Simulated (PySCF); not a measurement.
Gas-phase reaction: 2 C3H4 (allene) + 2 C3H8 ⇌ 3 C4H8 (1-butene)

Computed with PySCF (xtb for GFN2) and rigid-rotor harmonic-oscillator thermochemistry at 1 bar. The comparison is the NASA 1993 polynomial table, which mixes measured and estimated data. † marks an energy on the PBE0/def2-TZVP geometry and frequencies; other levels use their own. All species are closed-shell singlets. B3LYP is the form with VWN-RPA correlation.

Levels: a) GFN2-xTB; b) B3LYP/def2-TZVP†; c) BLYP/def2-TZVP†; d) ωB97X-V/def2-TZVP†.

### Question
Order the levels by the distance of their ΔH°(298 K) from the table for this reaction, closest first.

### Answer
d (+6 kJ), a (+23 kJ), b (+51 kJ), c (+76 kJ)

The table gives -174 kJ. The order holds for this reaction alone, and for the 1993 entries, some of which have been revised since.
